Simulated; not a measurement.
# Molecular dynamics of C2H8O

Input:

```yaml
crystal:
  periodic: [false, false, false]
  atoms:
    - { symbol: H, position_ang: [0.657675, 0.465622, -3.354681] }
    - { symbol: H, position_ang: [0.26872, 0.743871, -2.763847] }
    - { symbol: C, position_ang: [-0.790472, 0.525802, 0.713584] }
    - { symbol: C, position_ang: [0.250187, -0.610914, 0.838905] }
    - { symbol: O, position_ang: [1.080888, -0.69785, -0.282131] }
    - { symbol: H, position_ang: [-1.402755, 0.551679, 1.630039] }
    - { symbol: H, position_ang: [-1.55068, 0.366633, -0.13211] }
    - { symbol: H, position_ang: [-0.246165, 1.475838, 0.604153] }
    - { symbol: H, position_ang: [-0.222303, -1.640622, 0.907032] }
    - { symbol: H, position_ang: [0.837846, -0.347167, 1.762432] }
    - { symbol: H, position_ang: [1.605847, 0.153893, -0.314192] }
basis:
  gaussian: { orbitals: "6-31G*" }
hamiltonian:
  xc: pbe
  dispersion: d4
md:
  timestep: 0.5
  n_steps: 100
  ensemble: nve
  temperature: 500.0
  initial_velocities: maxwell_boltzmann
  seed: 689313
  masses: [{ species: H, mass: 10.0 }]
scf:
  lower_state_search: "off"
```

Command:

```bash
$ dft run input.yaml --threads 1 --pin off --max-ram 2048MiB --backend cpu --events-out ev --progress --plain --runs-dir out
```

It goes on from the last frame of an earlier run, with new velocities.

Output, in part (one step line in 2, the closing report, with atoms numbered from 0):

```
md step     0: t =     0.00 fs  T =   500.0 K  F+E_penalty+E_count = -4244.78266298 eV  E_kin = 0.581670 eV  conserved = -4244.20099298 eV  (15 SCF iters)
md step     2: t =     1.00 fs  T =   465.7 K  F+E_penalty+E_count = -4244.74257483 eV  E_kin = 0.541733 eV  conserved = -4244.20084202 eV  (20 SCF iters)
md step     4: t =     2.00 fs  T =   421.6 K  F+E_penalty+E_count = -4244.69119017 eV  E_kin = 0.490519 eV  conserved = -4244.20067148 eV  (20 SCF iters)
md step     6: t =     3.00 fs  T =   377.1 K  F+E_penalty+E_count = -4244.63922707 eV  E_kin = 0.438711 eV  conserved = -4244.20051613 eV  (21 SCF iters)
md step     8: t =     4.00 fs  T =   340.5 K  F+E_penalty+E_count = -4244.59653048 eV  E_kin = 0.396127 eV  conserved = -4244.20040319 eV  (21 SCF iters)
md step    10: t =     5.00 fs  T =   318.0 K  F+E_penalty+E_count = -4244.57029381 eV  E_kin = 0.369943 eV  conserved = -4244.20035085 eV  (21 SCF iters)
md step    12: t =     6.00 fs  T =   312.5 K  F+E_penalty+E_count = -4244.56386093 eV  E_kin = 0.363493 eV  conserved = -4244.20036835 eV  (21 SCF iters)
md step    14: t =     7.00 fs  T =   323.0 K  F+E_penalty+E_count = -4244.57615661 eV  E_kin = 0.375702 eV  conserved = -4244.20045413 eV  (21 SCF iters)
md step    16: t =     8.00 fs  T =   344.9 K  F+E_penalty+E_count = -4244.60183309 eV  E_kin = 0.401240 eV  conserved = -4244.20059320 eV  (21 SCF iters)
md step    18: t =     9.00 fs  T =   370.9 K  F+E_penalty+E_count = -4244.63227372 eV  E_kin = 0.431518 eV  conserved = -4244.20075600 eV  (20 SCF iters)
md step    20: t =    10.00 fs  T =   392.5 K  F+E_penalty+E_count = -4244.65752312 eV  E_kin = 0.456623 eV  conserved = -4244.20089996 eV  (20 SCF iters)
md step    22: t =    11.00 fs  T =   402.3 K  F+E_penalty+E_count = -4244.66893739 eV  E_kin = 0.467957 eV  conserved = -4244.20098050 eV  (20 SCF iters)
md step    24: t =    12.00 fs  T =   396.2 K  F+E_penalty+E_count = -4244.66189721 eV  E_kin = 0.460930 eV  conserved = -4244.20096765 eV  (20 SCF iters)
md step    26: t =    13.00 fs  T =   375.4 K  F+E_penalty+E_count = -4244.63755549 eV  E_kin = 0.436692 eV  conserved = -4244.20086304 eV  (20 SCF iters)
md step    28: t =    14.00 fs  T =   345.5 K  F+E_penalty+E_count = -4244.60263727 eV  E_kin = 0.401932 eV  conserved = -4244.20070533 eV  (20 SCF iters)
md step    30: t =    15.00 fs  T =   315.0 K  F+E_penalty+E_count = -4244.56702667 eV  E_kin = 0.366471 eV  conserved = -4244.20055587 eV  (21 SCF iters)
md step    32: t =    16.00 fs  T =   291.9 K  F+E_penalty+E_count = -4244.54004162 eV  E_kin = 0.339572 eV  conserved = -4244.20046951 eV  (21 SCF iters)
md step    34: t =    17.00 fs  T =   280.8 K  F+E_penalty+E_count = -4244.52713697 eV  E_kin = 0.326669 eV  conserved = -4244.20046766 eV  (21 SCF iters)
md step    36: t =    18.00 fs  T =   282.0 K  F+E_penalty+E_count = -4244.52853992 eV  E_kin = 0.328004 eV  conserved = -4244.20053564 eV  (21 SCF iters)
md step    38: t =    19.00 fs  T =   291.8 K  F+E_penalty+E_count = -4244.54009152 eV  E_kin = 0.339454 eV  conserved = -4244.20063759 eV  (20 SCF iters)
md step    40: t =    20.00 fs  T =   304.9 K  F+E_penalty+E_count = -4244.55539823 eV  E_kin = 0.354662 eV  conserved = -4244.20073649 eV  (20 SCF iters)
md step    42: t =    21.00 fs  T =   315.8 K  F+E_penalty+E_count = -4244.56814679 eV  E_kin = 0.367343 eV  conserved = -4244.20080350 eV  (21 SCF iters)
md step    44: t =    22.00 fs  T =   320.8 K  F+E_penalty+E_count = -4244.57397093 eV  E_kin = 0.373152 eV  conserved = -4244.20081890 eV  (21 SCF iters)
md step    46: t =    23.00 fs  T =   318.9 K  F+E_penalty+E_count = -4244.57171325 eV  E_kin = 0.370938 eV  conserved = -4244.20077521 eV  (21 SCF iters)
md step    48: t =    24.00 fs  T =   312.2 K  F+E_penalty+E_count = -4244.56386105 eV  E_kin = 0.363176 eV  conserved = -4244.20068461 eV  (20 SCF iters)
md step    50: t =    25.00 fs  T =   305.3 K  F+E_penalty+E_count = -4244.55577100 eV  E_kin = 0.355191 eV  conserved = -4244.20058027 eV  (20 SCF iters)
md step    52: t =    26.00 fs  T =   303.6 K  F+E_penalty+E_count = -4244.55363842 eV  E_kin = 0.353134 eV  conserved = -4244.20050468 eV  (21 SCF iters)
md step    54: t =    27.00 fs  T =   310.7 K  F+E_penalty+E_count = -4244.56194197 eV  E_kin = 0.361454 eV  conserved = -4244.20048827 eV  (21 SCF iters)
md step    56: t =    28.00 fs  T =   327.6 K  F+E_penalty+E_count = -4244.58159222 eV  E_kin = 0.381057 eV  conserved = -4244.20053494 eV  (21 SCF iters)
md step    58: t =    29.00 fs  T =   351.6 K  F+E_penalty+E_count = -4244.60964451 eV  E_kin = 0.409020 eV  conserved = -4244.20062430 eV  (20 SCF iters)
md step    60: t =    30.00 fs  T =   378.0 K  F+E_penalty+E_count = -4244.64046791 eV  E_kin = 0.439741 eV  conserved = -4244.20072657 eV  (20 SCF iters)
md step    62: t =    31.00 fs  T =   401.2 K  F+E_penalty+E_count = -4244.66752913 eV  E_kin = 0.466712 eV  conserved = -4244.20081690 eV  (20 SCF iters)
md step    64: t =    32.00 fs  T =   416.1 K  F+E_penalty+E_count = -4244.68497620 eV  E_kin = 0.484097 eV  conserved = -4244.20087912 eV  (20 SCF iters)
md step    66: t =    33.00 fs  T =   419.3 K  F+E_penalty+E_count = -4244.68874258 eV  E_kin = 0.487840 eV  conserved = -4244.20090248 eV  (20 SCF iters)
md step    68: t =    34.00 fs  T =   409.5 K  F+E_penalty+E_count = -4244.67732163 eV  E_kin = 0.476444 eV  conserved = -4244.20087750 eV  (20 SCF iters)
md step    70: t =    35.00 fs  T =   388.2 K  F+E_penalty+E_count = -4244.65235444 eV  E_kin = 0.451555 eV  conserved = -4244.20079976 eV  (20 SCF iters)
md step    72: t =    36.00 fs  T =   359.4 K  F+E_penalty+E_count = -4244.61882643 eV  E_kin = 0.418148 eV  conserved = -4244.20067854 eV  (21 SCF iters)
md step    74: t =    37.00 fs  T =   330.0 K  F+E_penalty+E_count = -4244.58439746 eV  E_kin = 0.383855 eV  conserved = -4244.20054243 eV  (21 SCF iters)
md step    76: t =    38.00 fs  T =   307.0 K  F+E_penalty+E_count = -4244.55757147 eV  E_kin = 0.357138 eV  conserved = -4244.20043392 eV  (21 SCF iters)
md step    78: t =    39.00 fs  T =   296.3 K  F+E_penalty+E_count = -4244.54507865 eV  E_kin = 0.344687 eV  conserved = -4244.20039178 eV  (21 SCF iters)
md step    80: t =    40.00 fs  T =   300.1 K  F+E_penalty+E_count = -4244.54952759 eV  E_kin = 0.349096 eV  conserved = -4244.20043199 eV  (21 SCF iters)
md step    82: t =    41.00 fs  T =   316.3 K  F+E_penalty+E_count = -4244.56845143 eV  E_kin = 0.367911 eV  conserved = -4244.20054012 eV  (21 SCF iters)
md step    84: t =    42.00 fs  T =   339.1 K  F+E_penalty+E_count = -4244.59518812 eV  E_kin = 0.394509 eV  conserved = -4244.20067942 eV  (21 SCF iters)
md step    86: t =    43.00 fs  T =   361.3 K  F+E_penalty+E_count = -4244.62113448 eV  E_kin = 0.420328 eV  conserved = -4244.20080693 eV  (20 SCF iters)
md step    88: t =    44.00 fs  T =   376.1 K  F+E_penalty+E_count = -4244.63841099 eV  E_kin = 0.437523 eV  conserved = -4244.20088825 eV  (20 SCF iters)
md step    90: t =    45.00 fs  T =   379.2 K  F+E_penalty+E_count = -4244.64199595 eV  E_kin = 0.441088 eV  conserved = -4244.20090807 eV  (21 SCF iters)
md step    92: t =    46.00 fs  T =   369.5 K  F+E_penalty+E_count = -4244.63070372 eV  E_kin = 0.429831 eV  conserved = -4244.20087253 eV  (21 SCF iters)
md step    94: t =    47.00 fs  T =   349.0 K  F+E_penalty+E_count = -4244.60683933 eV  E_kin = 0.406036 eV  conserved = -4244.20080357 eV  (21 SCF iters)
md step    96: t =    48.00 fs  T =   321.6 K  F+E_penalty+E_count = -4244.57488159 eV  E_kin = 0.374155 eV  conserved = -4244.20072636 eV  (21 SCF iters)
md step    98: t =    49.00 fs  T =   291.7 K  F+E_penalty+E_count = -4244.53995794 eV  E_kin = 0.339302 eV  conserved = -4244.20065591 eV  (21 SCF iters)
md step   100: t =    50.00 fs  T =   263.3 K  F+E_penalty+E_count = -4244.50686202 eV  E_kin = 0.306268 eV  conserved = -4244.20059407 eV  (21 SCF iters)
Total energy: -4244.50688439 eV, -155.9827509713 hartree
Atom 0 at     0.472979     0.627092    -3.375181 Å, force    -0.017579     0.136020     0.676352 eV/Å
Atom 1 at     0.452962     0.717894    -2.609026 Å, force     0.014397    -0.169976    -0.658700 eV/Å
Atom 2 at    -0.767729     0.571510     0.663021 Å, force     0.194462    -2.657165    -0.863146 eV/Å
Atom 3 at     0.263351    -0.605208     0.852860 Å, force    -0.682954    -0.597547     0.995259 eV/Å
Atom 4 at     1.146481    -0.740788    -0.227623 Å, force     1.189233     1.878370    -0.776869 eV/Å
Atom 5 at    -1.265145     0.796358     1.557304 Å, force    -1.143899    -0.012729     1.961679 eV/Å
Atom 6 at    -1.501804     0.121458    -0.033961 Å, force    -0.076891     0.726813    -0.122363 eV/Å
Atom 7 at    -0.458193     1.551918     0.348581 Å, force     1.026074     0.498264    -0.802923 eV/Å
Atom 8 at    -0.244125    -1.636358     0.905535 Å, force    -0.013053     1.318142    -0.173059 eV/Å
Atom 9 at     0.793674    -0.594913     1.846341 Å, force     0.005978     0.562130    -0.323449 eV/Å
Atom 10 at     1.549767     0.193241    -0.344005 Å, force    -0.495766    -1.682321     0.087219 eV/Å
Dipole moment:    -0.067127     0.303376     0.168478 e Å
```

The run went to its last step. The conserved energy stayed within 0.058 meV per atom of its start (net change 0.036 meV per atom), so the integration is sound. A run of 0.05 ps of so small a system gives no equilibrium averages.

The same pairs are bonded in the first frame and the last. Pairs count as bonded within 1.25 times the sum of covalent radii (0.12 Å more for H–H).

Last frame:

```xyz
11
Properties=species:S:1:pos:R:3
H 0.473 0.627 -3.375
H 0.453 0.718 -2.609
C -0.768 0.572 0.663
C 0.263 -0.605 0.853
O 1.147 -0.741 -0.228
H -1.265 0.796 1.557
H -1.502 0.121 -0.034
H -0.458 1.552 0.349
H -0.244 -1.636 0.905
H 0.794 -0.595 1.846
H 1.550 0.193 -0.344
```

The run took 110 s on 1 CPU thread of a shared host.
